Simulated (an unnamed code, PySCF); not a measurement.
Species: C4H5N (charge 0, singlet). SMILES: C(#N)CC=C
Geometry: optimised at B3LYP-D3(BJ)/def2-TZVP (unnamed code).

Wanted: enthalpy of formation at 298 K, in kcal/mol. Set-up: open shells spin-unrestricted; non-relativistic; six Cartesian d functions in 6-31G* and its kin unless marked 5d; no dispersion term unless named; spin-orbit terms left out. Ab initio and DFT rows: single points at B3LYP-D3(BJ) geometries (unnamed code), with unscaled harmonic terms from B3LYP/6-31G* (unnamed code) at its own minima, enthalpies of formation by atomisation with measured atoms.

```tsv
species	coefficient	E at M06-2X/6-31G* (5d) (PySCF), Eh	E at wB97X-V/def2-TZVPD (unnamed code), Eh	H(298 K) - E, kcal/mol
C=CCC#N	+1	-210.04104	-210.15667	53.87
C atom	-4	-37.82757	-37.84665	-
H atom	-5	-0.49667	-0.50049	-
N atom	-1	-54.56667	-54.58636	-
```

The atoms take no thermal term, since their enthalpies of formation at 0 K are used: the result is the sum of coefficient times E, plus the molecule's thermal term, plus number times (enthalpy of formation minus H(298) - H(0)) over the atoms. Measured values of the atoms (G2/97 table in ASE), kcal/mol:

```tsv
atom	number	enthalpy of formation of the gas at 0 K	H(298) - H(0) of the element's standard state
C	4	169.98	0.25
H	5	51.63	1.01
N	1	112.53	1.04
```

Measured values: CRC Handbook, as tabulated in the package chemicals; they hold spin-orbit and core effects, anharmonicity and other conformers. For C=CCC#N (enthalpy of formation at 298 K) the tabulated value and RI-MP2/CBS(aug-cc-pVTZ,aug-cc-pVQZ)+[CCSD(T)-MP2]/aug-cc-pVTZ (unnamed code) part by 5.6 kcal/mol: another conformer or state, missing terms or a fault of the table's entry are possible.  Value to compare with, the measured value: 38.2 kcal/mol. 1 Eh = 627.5095 kcal/mol.

### Question
Compute it at each level from the table, and compare with the measured value.

### Answer

- M06-2X/6-31G* (5d): the sum of coefficient times E is -1.68074 Eh, or -1054.68 kcal/mol; the thermal terms add 53.87; the atoms' measured terms add 1043.51. Result: 42.7 kcal/mol. Its error against the measured value is 4.5 kcal/mol.
- wB97X-V/def2-TZVPD: the sum of coefficient times E is -1.68126 Eh, or -1055.01 kcal/mol; the thermal terms add 53.87; the atoms' measured terms add 1043.51. Result: 42.4 kcal/mol. Its error against the measured value is 4.2 kcal/mol.
